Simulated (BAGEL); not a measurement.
**C3H4ClN (SMILES ClC1=NCC1) at HF/STO-3G (density fitting with qzvpp-jkfit)**

What is the vertical singlet–triplet gap of C3H4ClN at HF/STO-3G (density fitting with qzvpp-jkfit)? 

Program for the calculation: BAGEL 1.2.2.

## Step 1: The molecule

C3H4ClN: 9 atoms, total charge 0, spin state singlet. As SMILES, `ClC1=NCC1`. Geometry: relaxed at PBE0-D4/def2-TZVP.

Bond lengths: Cl1–C2 1.710 Å, C2–N3 1.272 Å, N3–C4 1.493 Å, C2–C5 1.491 Å, C4–C5 1.545 Å, C4–H6 1.091 Å, C4–H7 1.091 Å, C5–H8 1.090 Å, C5–H9 1.090 Å. Some angles: Cl1–C2–N3 127.4°, Cl1–C2–C5 130.8°, N3–C2–C5 101.8°, C2–N3–C4 88.8°, N3–C4–C5 90.0°, C2–C5–C4 79.5°, N3–C4–H6 112.1°, N3–C4–H7 112.1°, C5–C4–H6 115.7°, C5–C4–H7 115.7°.

## Step 2: A single-point energy at HF/STO-3G (density fitting with qzvpp-jkfit)

hf.json

```json
{ "bagel" : [

{
  "title" : "molecule",
  "basis" : "sto-3g",
  "df_basis" : "qzvpp-jkfit",
  "angstrom" : true,
  "geometry" : [
    { "atom" : "Cl", "xyz" : [   -1.062000,   -2.393100,   -0.798600 ] },
    { "atom" : "C", "xyz" : [   -0.213200,   -0.959500,   -0.414300 ] },
    { "atom" : "N", "xyz" : [    0.962000,   -0.636800,   -0.777800 ] },
    { "atom" : "C", "xyz" : [    0.811700,    0.641200,   -0.020300 ] },
    { "atom" : "C", "xyz" : [   -0.613300,    0.220600,    0.404700 ] },
    { "atom" : "H", "xyz" : [    0.872200,    1.513600,   -0.672400 ] },
    { "atom" : "H", "xyz" : [    1.539900,    0.726900,    0.787400 ] },
    { "atom" : "H", "xyz" : [   -1.437900,    0.813500,    0.007800 ] },
    { "atom" : "H", "xyz" : [   -0.770900,    0.027500,    1.466300 ] }
  ]
},
{
  "title" : "hf"
},
{
  "title" : "print",
  "file" : "orbitals.molden",
  "orbitals" : true
}

]}
```

The run is started by

```sh
BAGEL_NUM_THREADS=1 BAGEL hf.json > hf.out
```

What it wrote:

```text
* using 1 threads per process

  ===============================================================
  ===============================================================

  *** Geometry ***

  { "atom" : "Cl", "xyz" : [     -2.006889,     -4.522304,     -1.509135 ] },
  { "atom" : "C", "xyz" : [     -0.402890,     -1.813192,     -0.782914 ] },
  { "atom" : "N", "xyz" : [      1.817917,     -1.203378,     -1.469829 ] },
  { "atom" : "C", "xyz" : [      1.533891,      1.211692,     -0.038361 ] },
  { "atom" : "C", "xyz" : [     -1.158969,      0.416874,      0.764772 ] },
  { "atom" : "H", "xyz" : [      1.648219,      2.860289,     -1.270652 ] },
  { "atom" : "H", "xyz" : [      2.909989,      1.373642,      1.487970 ] },
  { "atom" : "H", "xyz" : [     -2.717237,      1.537292,      0.014740 ] },
  { "atom" : "H", "xyz" : [     -1.456790,      0.051967,      2.770905 ] },

  Number of auxiliary basis functions:      502

  Since a DF basis is specified, we compute 2- and 3-index integrals:
    o Being stored without compression. Storage requirement is 0.004 GB

  Number of basis functions:       33
  Number of electrons      :       46

    * METHOD: MOLECULE                             0.13

  *** RHF ***

  === Nuclear Repulsion ===
   205.4056502664

      * DIIS with orbital gradients will be used.

  === RHF iteration (sto-3g) ===
      0       -622.66581317          0.02004656           0.02
      1       -622.76187758          0.01251829           0.02
      2       -622.80312306          0.00142903           0.02
      3       -622.80459248          0.00047227           0.02
      4       -622.80478291          0.00019925           0.02
      5       -622.80482449          0.00004789           0.02
      6       -622.80482642          0.00001130           0.02
      7       -622.80482652          0.00000349           0.02
      8       -622.80482652          0.00000116           0.02
      9       -622.80482652          0.00000036           0.02
     10       -622.80482652          0.00000013           0.02
     11       -622.80482652          0.00000004           0.02
     12       -622.80482652          0.00000002           0.02
     13       -622.80482652          0.00000001           0.02
    * SCF iteration converged.

    * Permanent dipole moment:
           (    0.199927,    -1.040008,    -0.651882) a.u.

    * METHOD: HF                                   0.29

    * METHOD: PRINT                                0.00

  ===============================================================
```

Run time: 0.62 s. Hardware: 1 thread of AMD EPYC 9R45 (Zen 5), shared host.

## Step 3: The triplet, same level

calc.json

```json
{ "bagel" : [

{
  "title" : "molecule",
  "basis" : "sto-3g",
  "df_basis" : "qzvpp-jkfit",
  "angstrom" : "true",
  "geometry" : [
    { "atom" : "Cl", "xyz" : [   -1.062000,   -2.393100,   -0.798600 ] },
    { "atom" : "C", "xyz" : [   -0.213200,   -0.959500,   -0.414300 ] },
    { "atom" : "N", "xyz" : [    0.962000,   -0.636800,   -0.777800 ] },
    { "atom" : "C", "xyz" : [    0.811700,    0.641200,   -0.020300 ] },
    { "atom" : "C", "xyz" : [   -0.613300,    0.220600,    0.404700 ] },
    { "atom" : "H", "xyz" : [    0.872200,    1.513600,   -0.672400 ] },
    { "atom" : "H", "xyz" : [    1.539900,    0.726900,    0.787400 ] },
    { "atom" : "H", "xyz" : [   -1.437900,    0.813500,    0.007800 ] },
    { "atom" : "H", "xyz" : [   -0.770900,    0.027500,    1.466300 ] }
  ]
},
{
  "title" : "uhf",
  "charge" : 0,
  "nopen" : 2
},
{
  "title" : "print",
  "file" : "orbitals.molden",
  "orbitals" : "true"
}

]}
```

The run is started by

```sh
BAGEL_NUM_THREADS=1 BAGEL calc.json > calc.out
```

What it wrote:

```text
* using 1 threads per process

  ===============================================================
  ===============================================================

  *** Geometry ***

  { "atom" : "Cl", "xyz" : [     -2.006889,     -4.522304,     -1.509135 ] },
  { "atom" : "C", "xyz" : [     -0.402890,     -1.813192,     -0.782914 ] },
  { "atom" : "N", "xyz" : [      1.817917,     -1.203378,     -1.469829 ] },
  { "atom" : "C", "xyz" : [      1.533891,      1.211692,     -0.038361 ] },
  { "atom" : "C", "xyz" : [     -1.158969,      0.416874,      0.764772 ] },
  { "atom" : "H", "xyz" : [      1.648219,      2.860289,     -1.270652 ] },
  { "atom" : "H", "xyz" : [      2.909989,      1.373642,      1.487970 ] },
  { "atom" : "H", "xyz" : [     -2.717237,      1.537292,      0.014740 ] },
  { "atom" : "H", "xyz" : [     -1.456790,      0.051967,      2.770905 ] },

  Number of auxiliary basis functions:      502

  Since a DF basis is specified, we compute 2- and 3-index integrals:
    o Being stored without compression. Storage requirement is 0.004 GB

  Number of basis functions:       33
  Number of electrons      :       46

    * METHOD: MOLECULE                             0.13

  *** Open-shell HF ***

  === Nuclear Repulsion ===
   205.4056502664

      * DIIS with orbital gradients will be used.

  === UHF iteration (sto-3g) ===
      0       -622.52235863          0.02937384           0.03
      1       -622.62941020          0.01288874           0.03
      2       -622.64976743          0.00501484           0.03
      3       -622.65410724          0.00247212           0.03
      4       -622.65638511          0.00064374           0.03
      5       -622.65658555          0.00029273           0.03
      6       -622.65664413          0.00015929           0.03
      7       -622.65666076          0.00007860           0.03
      8       -622.65666515          0.00002021           0.04
      9       -622.65666527          0.00001052           0.03
     10       -622.65666534          0.00000559           0.03
     11       -622.65666536          0.00000193           0.03
     12       -622.65666536          0.00000075           0.03
     13       -622.65666536          0.00000030           0.03
     14       -622.65666536          0.00000022           0.03
     15       -622.65666536          0.00000016           0.03
     16       -622.65666536          0.00000015           0.03
     17       -622.65666536          0.00000015           0.03
     18       -622.65666536          0.00000015           0.03
     19       -622.65666536          0.00000014           0.03
     20       -622.65666536          0.00000012           0.03
     21       -622.65666536          0.00000008           0.03
     22       -622.65666536          0.00000003           0.03
     23       -622.65666536          0.00000001           0.03
     24       -622.65666536          0.00000001           0.03
    * SCF iteration converged.

    * S^2 (UHF) is 2.0118

    * Permanent dipole moment:
           (   -0.492251,    -1.164208,    -0.402355) a.u.

    * METHOD: UHF                                  0.90

    * METHOD: PRINT                                0.00

  ===============================================================
```

Wall time 1.2 s (1 thread of AMD EPYC 9R45 (Zen 5), shared host).

## Step 4: Summary of results

Level: HF/STO-3G (density fitting with qzvpp-jkfit).

| quantity | value |
| --- | --- |
| singlet: total energy | -622.80483 Eh |
| singlet: dipole moment | 3.16 D |
| singlet: HOMO energy | -9.48 eV |
| singlet: LUMO energy | 7.16 eV |
| singlet: HOMO–LUMO gap | 16.64 eV |
| triplet: total energy | -622.65667 Eh |
| triplet: dipole moment | 3.37 D |
| triplet: ⟨S²⟩ | 2.012 |
| vertical energy of the triplet above the singlet | 4.032 eV |

What this shows: At this shape the triplet lies 4.03 eV (93 kcal/mol) above the singlet. In a minimal basis such a difference can be off by several eV, whatever the method.
